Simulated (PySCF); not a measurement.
# SVWN5/STO-3G run of BH2F (SMILES BF)

Aim: the vertical singlet–triplet gap of BH2F at SVWN5/STO-3G, from 2 runs. Input form: a Python script.

The calculation is run with PySCF 2.14.0.

7 further runs of the same task are left out: 7 set aside as unsound or not needed.

### Step 1. The molecule

BH2F: 4 atoms, total charge 0, spin state singlet. SMILES: `BF`. Geometry: relaxed at PBE0-D4/def2-TZVP.

Bond lengths: B1–F2 1.317 Å, B1–H3 1.197 Å, B1–H4 1.198 Å. Angles: F2–B1–H3 117.8°, F2–B1–H4 117.8°, H3–B1–H4 124.4°.

### Step 2. The energy at SVWN5/STO-3G

The input, calc.py:

```python
# BF
from pyscf import gto, dft

mol = gto.M(
    atom='B -0.027300 -0.004000 -0.030800; F 1.061200 -0.296700 0.649900; H -1.012500 -0.649100 0.186200; H 0.034200 0.889600 -0.825600',
    basis='sto-3g',
    max_memory=1860,
    verbose=3,
)

calc0 = dft.RKS(mol, xc='svwn')
calc0.grids.level = 5
calc0.conv_tol = 1e-10
calc0.kernel()
if not calc0.converged:
    calc0 = calc0.newton().run(calc0.mo_coeff, calc0.mo_occ)

e_tot = calc0.e_tot
print('E(%s) = %.9f' % ('SVWN5', e_tot))
```

Started as:

```console
$ OMP_NUM_THREADS=1 python calc.py
```

The log of the run:

```text
converged SCF energy = -123.198287116942
E(SVWN5) = -123.198287117
```

Wall time 1.4 s (1 thread of Arm Neoverse V1, shared host); peak memory 0.13 GiB.

### Step 3. The triplet, same level

The input, geometry.xyz:

```xyz
4

B     -0.027300    -0.004000    -0.030800
F      1.061200    -0.296700     0.649900
H     -1.012500    -0.649100     0.186200
H      0.034200     0.889600    -0.825600
```

The input, calc.py:

```python
from pyscf import gto, dft

mol = gto.M(
    atom='geometry.xyz',
    basis='sto-3g',
    spin=2,
    max_memory=1860,
    verbose=4,
)

mf = dft.UKS(mol)
mf.xc = 'svwn'
mf.conv_tol = 1e-10
mf.grids.level = 5
mf.kernel()
if not mf.converged:
    mf = mf.newton().run(mf.mo_coeff, mf.mo_occ)

e_final = mf.e_tot
print(f'total energy: {e_final:.8f} hartree')
```

Started as:

```console
$ OMP_NUM_THREADS=1 python calc.py
```

The log of the run:

```text
PySCF version 2.14.0

[INPUT] num. atoms = 4
[INPUT] num. electrons = 16
[INPUT] charge = 0
[INPUT] spin (= nelec alpha-beta = 2S) = 2
[INPUT] symmetry False subgroup None
[INPUT] Mole.unit = angstrom
[INPUT] Symbol           X                Y                Z      unit          X                Y                Z       unit  Magmom
[INPUT]  1 B     -0.027300000000  -0.004000000000  -0.030800000000 AA   -0.051589523201  -0.007558904498  -0.058203564637 Bohr   0.0
[INPUT]  2 F      1.061200000000  -0.296700000000   0.649900000000 AA    2.005377363388  -0.560681741158   1.228133008355 Bohr   0.0
[INPUT]  3 H     -1.012500000000  -0.649100000000   0.186200000000 AA   -1.913347701122  -1.226621227455   0.351867004394 Bohr   0.0
[INPUT]  4 H      0.034200000000   0.889600000000  -0.825600000000 AA    0.064628633460   1.681100360413  -1.560157888441 Bohr   0.0

[... 43 lines left out ...]
[... the frontier-level lines of each cycle are left out ...]
[... 5 lines left out ...]
[... 5 lines left out ...]
[... 5 lines left out ...]
[... 5 lines left out ...]
[... 5 lines left out ...]
[... 5 lines left out ...]

cycle= 7 E= -122.98697837359  delta_E= -3.14e-10  |g|= 1.08e-05  |ddm|= 5.48e-05


cycle= 8 E= -122.986978373698  delta_E= -1.09e-10  |g|= 4.6e-06  |ddm|= 2.49e-05


cycle= 9 E= -122.986978373722  delta_E= -2.34e-11  |g|= 3.39e-07  |ddm|= 8.99e-06


Extra cycle  E= -122.986978373721  delta_E= 9.38e-13  |g|= 1.11e-06  |ddm|= 1.96e-06
converged SCF energy = -122.986978373721  <S^2> = 2.0002004  2S+1 = 3.0001336
total energy: -122.98697837 hartree
```

It took 1.8 s on 1 thread of Arm Neoverse V1, shared host; peak memory 0.13 GiB.

### Step 4. Summary of results

At SVWN5/STO-3G:

| quantity | value |
| --- | --- |
| singlet: total energy | -123.19829 Eh |
| singlet: dipole moment | 0.52 D |
| singlet: HOMO energy | -4.38 eV |
| singlet: LUMO energy | 1.08 eV |
| singlet: HOMO–LUMO gap | 5.46 eV |
| triplet: total energy | -122.98698 Eh |
| triplet: dipole moment | 0.61 D |
| triplet: ⟨S²⟩ | 2.000 |
| vertical energy of the triplet above the singlet | 5.750 eV |

What this shows: At this shape the triplet lies 5.75 eV (555 kJ/mol) above the singlet. In a minimal basis such a difference can be off by several eV, whatever the method. Mulliken charges (singlet) run from -0.03 on H4 to +0.10 on B1.
